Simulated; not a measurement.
Results of r²SCAN (plane waves, PAW) for CsCl-type TlCl.

Numerical settings: plane-wave cutoff 560 eV, 10×10×10 k mesh, Fermi–Dirac smearing 0.01 eV, scalar-relativistic PAW data made under PBE.

Cell (relaxed at this level):

```yaml
crystal:
  lattice:
    - [3.83842, 0.00000, 0.00000]
    - [0.00000, 3.83842, 0.00000]
    - [0.00000, 0.00000, 3.83842]
  atoms:
    - { symbol: Tl, position: [0.00000, 0.00000, 0.00000] }
    - { symbol: Cl, position: [0.50000, 0.50000, 0.50000] }
```

Problem. What does this level give for the bulk modulus B0, band gap, direct gap at Γ and pressure derivative B′ of the bulk modulus?

Solution. 
- bulk modulus B0: 28.1 GPa
- band gap: 2.51 eV
- direct gap at Γ: 9.91 eV
- pressure derivative B′ of the bulk modulus: 5.1

Spin–orbit coupling is not included; with these elements it can move the gap by several tenths of an eV or more.

Computed values are for the static lattice.

The result took roughly 60 core-seconds.
